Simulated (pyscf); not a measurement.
`[OH][SiH2][OH]` + `[Cl]` [doublet] -> `[OH][SiH]([OH])[Cl]` + `[H]` [doublet], a substitution at Si (doublet surface; H–Si broken, Cl–Si formed). PySCF, gas phase, ωB97X-D3(BJ)/def2-SVP geometries. Energies in kcal/mol from the separated reactants.

Small-basis levels: PySCF, no dispersion term, spherical d functions. Open shells are spin-unrestricted. 

```json
[
 {"level": "HF/STO-3G", "barrier": "34.8", "reaction energy": "+1.9"},
 {"level": "HF/6-31G*", "barrier": "26.0", "reaction energy": "-10.4"},
 {"level": "MP2/6-31G*", "barrier": "6.1", "reaction energy": "-23.7"},
 {"level": "SVWN5/6-31G*", "barrier": "-27.3", "reaction energy": "-27.4"},
 {"level": "BP86/6-31G*", "barrier": "(withheld)", "reaction energy": "-16.5"},
 {"level": "PBE/6-31G*", "barrier": "(withheld)", "reaction energy": "-21.2"},
 {"level": "B3LYP/STO-3G", "barrier": "4.0", "reaction energy": "+0.5"},
 {"level": "B3LYP/LANL2DZ", "barrier": "16.3", "reaction energy": "+7.1"},
 {"level": "B3LYP/6-31G*", "barrier": "-1.7", "reaction energy": "-13.5"},
 {"level": "ωB97M-D3(BJ)/def2-TZVP", "barrier": "(withheld)", "reaction energy": "-20.8"}
]
```

**Question.** Fill in the missing entries.

**Answer.** 
- BP86/6-31G*, barrier: -10.1
- PBE/6-31G*, barrier: -12.8
- ωB97M-D3(BJ)/def2-TZVP, barrier: -5.2

Against the last row the barrier runs from -22.1 (SVWN5/6-31G*) to +39.9 kcal/mol (HF/STO-3G). ωB97M-D3(BJ)/def2-TZVP has limits of its own. On the reactant side the descent ends in a bound adduct, 10.7 kcal/mol under the separated species and 3.7 kcal/mol under the saddle at ωB97X-D3(BJ)/def2-TZVP. At ωB97M-D3(BJ) the saddle lies under the separated reactants, which points to a path from their complex (located at ωB97X-D3(BJ) alone). This is the saddle that the search found; another between the same sides may lie lower. The angle at the attacked Si is 143°. Left out: the spin-orbit lowering of Cl.
